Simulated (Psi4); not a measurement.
**CH5OSi (SMILES [CH2]O[SiH3]) at UHSE06/6-311+G(d,p)**

What is the vertical ionisation energy of CH5OSi at UHSE06/6-311+G**? 

The calculation is run with Psi4 1.11.

1 further run of the same task is left out (set aside as unsound or not needed).

## 1. The molecule

CH5OSi has 8 atoms, charge 0, and is taken as a doublet. As SMILES, `[CH2]O[SiH3]`. Geometry: relaxed at GFN2-xTB. This is one conformer, not always the lowest.

Bond lengths: C1–O2 1.332 Å, O2–Si3 1.623 Å, C1–H4 1.072 Å, C1–H5 1.073 Å, Si3–H6 1.463 Å, Si3–H7 1.461 Å, Si3–H8 1.461 Å. Angles: C1–O2–Si3 139.9°, O2–C1–H4 116.8°, O2–C1–H5 120.2°, O2–Si3–H6 111.7°, O2–Si3–H7 104.7°, O2–Si3–H8 104.9°, H4–C1–H5 122.5°, H6–Si3–H7 111.2°, H6–Si3–H8 111.3°, H7–Si3–H8 112.7°.

## 2. Energy and forces at UHSE06/6-311+G(d,p)

Input file ch5osi.xyz:

```xyz
8
CH5OSi
C     -0.581920     0.826180    -1.214720
O     -0.012450    -0.205200    -0.592390
Si     0.424400    -0.667790     0.900730
H     -0.643270     0.771430    -2.283780
H     -0.837430     1.712660    -0.667600
H      0.108040     0.354200     1.898660
H      1.865790    -0.892550     0.813090
H     -0.323150    -1.898940     1.146010
```

Input file ch5osi.py:

```python
import psi4

psi4.set_memory(1600000000)
psi4.set_num_threads(1)
psi4.core.set_output_file('output.dat', False)

with open('ch5osi.xyz') as f:
    atoms = ''.join(f.readlines()[2:])
geom = psi4.geometry('0 2\n' + atoms + 'symmetry c1\nno_reorient\nno_com')

options = {'basis': '6-311+G**', 'reference': 'uks', 'puream': True, 'e_convergence': 1e-09, 'd_convergence': 1e-08, 'scf_type': 'pk', 'dft_radial_points': 99, 'dft_spherical_points': 590, 'maxiter': 200}
psi4.set_options(options)

e, wfn = psi4.gradient("hse06", molecule=geom, return_wfn=True)
psi4.oeprop(wfn, "MAYER_INDICES", "QUADRUPOLE", "LOWDIN_CHARGES")
print('gradient / Eh bohr^-1')
print(e.np.round(6))
print(f'energy = {wfn.energy():.10f} Eh')
```

Launch:

```
$ python ch5osi.py
```

output.dat:

```text
[...]
  Running in c1 symmetry.
[...]
  Nuclear repulsion =  110.796601396130228
[...]
  Multiplicity = 2
[...]
  Nalpha       = 17
  Nbeta        = 16
[...]
    Number of basis functions: 104
[...]
   @UKS iter   1:  -405.39115983364201   -3.02813e-01   6.62659e-03 DIIS/ADIIS
[...]
   @UKS iter  12:  -405.58554082506276   -1.52340e-11   6.03022e-09 DIIS
[...]
   @S^2 Observed:                7.544008683E-01
[...]
    Orbital Energies [Eh]
    ---------------------
    Alpha Occupied:
       1A    -66.252106     2A    -19.213019     3A    -10.255678
       4A     -5.333235     5A     -3.669401     6A     -3.666078
       7A     -3.665674     8A     -1.071095     9A     -0.700732
      10A     -0.559802    11A     -0.482541    12A     -0.471827
      13A     -0.438701    14A     -0.367159    15A     -0.343233
      16A     -0.317015    17A     -0.174519
    Alpha Virtual:
      18A     -0.017976    19A      0.003277    20A      0.024438
      21A      0.030649    22A      0.033770    23A      0.049826
      24A      0.053830    25A      0.060320    26A      0.078803
[...]
  @UKS Final Energy:  -405.58554082506276
   => Energetics <=
    Nuclear Repulsion Energy =            110.7966013961302281
    One-Electron Energy =                -778.8673598832490370
    Two-Electron Energy =                 290.7209590429962418
    DFT Exchange-Correlation Energy =     -28.2357413809401550
    Empirical Dispersion Energy =           0.0000000000000000
    VV10 Nonlocal Energy =                  0.0000000000000000
    Total Energy =                       -405.5855408250627647
[...]
  -Total Gradient:
     Atom            X                  Y                   Z
    ------   -----------------  -----------------  -----------------
       1        0.003621411778    -0.004287666737     0.001759996349
       2        0.002561487908     0.000444497093     0.020890861131
       3       -0.002859310917     0.004174208357    -0.005648491894
       4       -0.000157671992     0.001363077510     0.005700872716
       5        0.001440085164    -0.006284073804    -0.005293697308
       6        0.002095996530    -0.006855354755    -0.007179250531
       7       -0.008988329870     0.003166078269    -0.004299752976
       8        0.002289041126     0.008278321481    -0.005933273635
[...]
 Multipole Moments:
 ------------------------------------------------------------------------------------
     Multipole            Electronic (a.u.)      Nuclear  (a.u.)        Total (a.u.)
 ------------------------------------------------------------------------------------
 L = 1.  Multiply by 2.5417464519 to convert [e a0] to [Debye]
 Dipole X            :         -4.7245062            4.7629791            0.0384729
 Dipole Y            :         11.4530423          -11.3133746            0.1396677
 Dipole Z            :         -2.4843764            2.8141046            0.3297282
 Magnitude           :                                                    0.3601498
 L = 2.  Multiply by 1.3450342976 to convert [e a0^2] to [Debye ang]
 Quadrupole XX       :        -54.1416601           33.0930455          -21.0486146
 Quadrupole XY       :         34.3040625          -34.9100099           -0.6059474
[...]
```

On the terminal:

```text
gradient / Eh bohr^-1
[[ 0.003621 -0.004288  0.00176 ]
 [ 0.002561  0.000444  0.020891]
 [-0.002859  0.004174 -0.005648]
 [-0.000158  0.001363  0.005701]
 [ 0.00144  -0.006284 -0.005294]
 [ 0.002096 -0.006855 -0.007179]
 [-0.008988  0.003166 -0.0043  ]
 [ 0.002289  0.008278 -0.005933]]
energy = -405.5855408251 Eh
```

It took 1.7 min on 1 thread of Intel Xeon Platinum 8259CL at 2.50GHz (Skylake/Cascade Lake), shared host; peak memory 0.79 GiB.

## 3. The singlet cation: the energy at HSE06/6-311+G(d,p)

Input file job.json:

```json
{
 "schema_name": "qcschema_input",
 "schema_version": 1,
 "molecule": {
  "schema_name": "qcschema_molecule",
  "schema_version": 2,
  "symbols": ["C", "O", "Si", "H", "H", "H", "H", "H"],
  "geometry": [-1.09966943, 1.56125393, -2.29548812, -0.02352709, -0.3877718, -1.11945486, 0.80199977, -1.26194021, 1.70213301, -1.21560412, 1.45779142, -4.31571873, -1.58251335, 3.23645834, -1.26158116, 0.20416601, 0.66934099, 3.5879474, 3.52583211, -1.68667505, 1.53651741, -0.610665, -3.58847653, 2.16564504],
  "molecular_charge": 1,
  "molecular_multiplicity": 1,
  "fix_symmetry": "c1",
  "fix_com": true,
  "fix_orientation": true
 },
 "driver": "energy",
 "model": {
  "method": "hse06",
  "basis": "6-311+G**"
 },
 "keywords": {
  "puream": true,
  "e_convergence": 1e-09,
  "d_convergence": 1e-08,
  "scf_type": "pk",
  "dft_radial_points": 99,
  "dft_spherical_points": 590,
  "scf_properties": ["WIBERG_LOWDIN_INDICES", "MULLIKEN_CHARGES", "LOWDIN_CHARGES"]
 }
}
```

Launch:

```
$ psi4 --qcschema job.json -n 1 --memory 1600MB
```

stdout:

```text
[...]
  Running in c1 symmetry.
[...]
  Nuclear repulsion =  110.796601423449161
[...]
  Multiplicity = 1
[...]
  Nalpha       = 16
  Nbeta        = 16
[...]
    Number of basis functions: 104
[...]
   @RKS iter   1:  -405.22009846886891   -1.31751e-01   4.93016e-03 ADIIS/DIIS
[...]
   @RKS iter  10:  -405.30424638476148   -1.27329e-11   7.37388e-09 DIIS
[...]
    Orbital Energies [Eh]
    ---------------------
    Doubly Occupied:
       1A    -66.452242     2A    -19.532130     3A    -10.622744
       4A     -5.535797     5A     -3.873798     6A     -3.867042
       7A     -3.866924     8A     -1.370902     9A     -0.989634
      10A     -0.839697    11A     -0.780591    12A     -0.706349
      13A     -0.688283    14A     -0.623813    15A     -0.536507
      16A     -0.532852
[...]
  @RKS Final Energy:  -405.30424638476148
   => Energetics <=
    Nuclear Repulsion Energy =            110.7966014234491610
    One-Electron Energy =                -770.5227699322558692
    Two-Electron Energy =                 282.3762116940374653
    DFT Exchange-Correlation Energy =     -27.9542895699922340
    Empirical Dispersion Energy =           0.0000000000000000
    VV10 Nonlocal Energy =                  0.0000000000000000
    Total Energy =                       -405.3042463847614840
[...]
 Multipole Moments:
 ------------------------------------------------------------------------------------
     Multipole            Electronic (a.u.)      Nuclear  (a.u.)        Total (a.u.)
 ------------------------------------------------------------------------------------
 L = 1.  Multiply by 2.5417464519 to convert [e a0] to [Debye]
 Dipole X            :         -5.2727841            4.7629791           -0.5098049
 Dipole Y            :         12.1375922          -11.3133746            0.8242176
 Dipole Z            :         -3.6964086            2.8141045           -0.8823041
 Magnitude           :                                                    1.3106091
[...]
  Mulliken Charges: (a.u.)
   Center  Symbol    Alpha    Beta     Spin     Total
       1     C     2.96703  2.96703  0.00000  0.06595
       2     O     4.04910  4.04910  0.00000 -0.09819
       3    SI     6.70893  6.70893  0.00000  0.58214
       4     H     0.36819  0.36819  0.00000  0.26362
       5     H     0.37167  0.37167  0.00000  0.25666
       6     H     0.52325  0.52325  0.00000 -0.04649
       7     H     0.50589  0.50589  0.00000 -0.01179
       8     H     0.50595  0.50595  0.00000 -0.01190
   Total alpha = 16.00000, Total beta = 16.00000, Total charge =  1.00000
[...]
```

The result, in JSON:

```text
{
 "driver": "energy",
 "model": {
  "method": "hse06",
  "basis": "6-311+G**"
 },
 "success": true,
 "return_result": -405.3042463847615,
 "properties": {
  "calcinfo_nbasis": 104,
  "calcinfo_nmo": 104,
  "calcinfo_nalpha": 16,
  "calcinfo_nbeta": 16,
  "calcinfo_natom": 8,
  "nuclear_repulsion_energy": 110.79660142344916,
  "return_energy": -405.3042463847615,
  "scf_one_electron_energy": -770.5227699322559,
  "scf_two_electron_energy": 282.37621169403747,
  "scf_xc_energy": -27.954289569992234,
  "scf_dipole_moment": [-0.5098049353050502, 0.8242175678651673, -0.8823041192621357],
  "scf_total_energy": -405.3042463847615,
  "scf_iterations": 10
 }
}
```

It took 58 s on 1 thread of Intel Xeon Platinum 8259CL at 2.50GHz (Skylake/Cascade Lake), shared host; peak memory 0.78 GiB.

## 4. Outcome

Level: UHSE06/6-311+G**.

| quantity | value |
| --- | --- |
| doublet CH5OSi: total energy | -405.58554 Eh |
| doublet CH5OSi: dipole moment | 0.92 D |
| doublet CH5OSi: HOMO energy (highest over α and β) | -4.75 eV |
| doublet CH5OSi: LUMO energy (lowest over α and β) | -1.07 eV |
| doublet CH5OSi: ⟨S²⟩ | 0.754 |
| doublet CH5OSi: largest force on an atom | 1.083 eV/Å |
| singlet cation: total energy | -405.30425 Eh |
| singlet cation: HOMO energy | -14.50 eV |
| singlet cation: LUMO energy | -10.44 eV |
| singlet cation: HOMO–LUMO gap | 4.06 eV |
| vertical ionisation energy (to the singlet cation) | 7.654 eV |

The vertical ionisation energy comes to 7.65 eV (177 kcal/mol). The largest force (doublet CH5OSi) is 1.08 eV/Å: the shape isn't a stationary point for this species at this level. Only the singlet of the ionised species was computed; a triplet could lie lower.
